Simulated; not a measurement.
Input for the program: R-wB97X-V/def2-TZVPPD on PH3 (SMILES P) with ghost functions, monomers drawn apart or pushed together. Files ending in .json are basis or fitting sets from the Basis Set Exchange.

Input:
```yaml
crystal:
  periodic: [false, false, false]
  atoms:
    - {symbol: P, position_ang: [-0.28253839, 0.61948596, 6.14326004]}
    - {symbol: H, position_ang: [-0.54378962, 1.36701548, 7.32193755]}
    - {symbol: H, position_ang: [0.57115710, 1.61079791, 5.59752108]}
    - {symbol: H, position_ang: [-1.42955430, 1.11112099, 5.47096774]}
basis:
  gaussian:
    orbitals: def2-TZVPPD.json
    ghost_atoms:
      - {symbol: Cl, position_ang: [0.43620900, -0.61606929, -0.34371464]}
      - {symbol: H, position_ang: [0.24392433, 0.36085917, -1.15171167]}
hamiltonian:
  xc: {name: wB97X-V}
scf: {lower_state_search: off}
```

Output:

```
WARN dft: RAYON_NUM_THREADS=2 ignored (pool sized by the plan → 2); use --threads N
Functional definition: wB97X-V
these checks for a lower state are left out or cut short: stability, starts, cluster_reference, orbital_swaps, neighbouring_geometries, increment
integrals: 0.08 GiB planned
877 factors; their error is unknown
integrals: 0.11 GiB planned
225 factors; integrals over basis functions are off by at most 4.1e-5 eV
mean field: 0.64 GiB planned
mean field evaluation 1: about -9335.8892 eV, gradient 6.9e0 eV
mean field evaluation 2: about -9336.0899 eV, gradient 3.1e0 eV
mean field evaluation 4: about -9336.1181 eV, gradient 1.8e-1 eV
mean field evaluation 8: about -9336.1233 eV, gradient 3.7e-2 eV
mean field evaluation 16: about -9336.1233 eV, gradient 9.1e-6 eV
mean field -9336.12326903 eV, -343.0962018852 hartree, gradient 9.1e-6 eV, S^2 0.000000; 0 other end points of the search recorded, 0 dependent functions left out
reference -9336.12326755 eV, -343.0962018310 hartree; 9, 9 occupied and 158, 158 virtual orbitals, 877 factors
Total energy: -9336.12326755 eV, -343.0962018310 hartree
Checks for a lower state left out: stability, starts, cluster_reference, orbital_swaps, neighbouring_geometries, increment
```

Self-consistency was reached.

Cost: very roughly 4 core-seconds.
